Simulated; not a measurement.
The first iterations of a band of BH4N + H3P (10 atoms, charge 0, multiplicity 1).

Theory: RKS revPBE-D4/6-31G* in the program.

```yaml
movable_images: 5
climbing_image: yes
spring: 5.0 eV/Å²
optimiser: quadratic models (default)
start_path: through a guess of the saddle point
force_threshold: 0.03 eV/Å
iteration_limit: 60
end_points: relaxed
```

Initial state:

```xyz
10
Properties=species:S:1:pos:R:3
B 0.100 -0.568 0.051
N 0.027 -0.669 1.451
H -0.849 -0.700 1.970
H 0.848 -0.723 2.052
H 1.186 -0.551 -0.474
H -0.930 -0.510 -0.577
P -0.215 2.796 1.090
H -1.546 2.262 1.047
H -0.681 4.110 1.453
H -0.030 2.411 2.462
```

Final state:

```xyz
10
Properties=species:S:1:pos:R:3
B -0.157 0.454 0.238
N -0.114 -0.015 1.828
H 0.015 -1.032 1.938
H 0.655 0.456 2.326
H 0.921 0.124 -0.226
H -1.102 -0.141 -0.249
P -0.410 2.412 0.146
H -1.494 2.537 1.097
H 0.582 2.815 1.120
H -0.987 0.247 2.308
```

| iteration | highest image above the first end (eV) | largest band force component (eV/Å) |
| --- | --- | --- |
| 1 | 5.489 | 13.582 |
| 2 | 2.897 | 4.097 |
| 3 | 1.968 | 4.632 |
| 4 | 1.771 | 1.300 |
| 5 | 1.977 | 0.924 |
| 6 | 2.150 | 1.495 |
| 7 | 2.161 | 0.935 |
| 8 | 2.090 | 2.021 |
| 9 | 1.846 | 2.104 |

Task: Does the band converge within its limit, and where does its top end?

Result: The forces met the threshold. It ended after 29 iterations with the highest image 1.501 eV above the first end. Neighbouring images differ by up to 1.5 eV, so the band resolves the path poorly. A vibrational analysis at the climbing image gives one clearly imaginary mode, 1153i cm⁻¹: a first-order saddle point. The orbitals stay closed-shell, which can raise the energy where a bond breaks towards radicals; this wasn't checked here.

Run time: 4.6 min on 1 thread of Arm Neoverse V1, with other jobs on the host, peak memory 0.12 GiB.
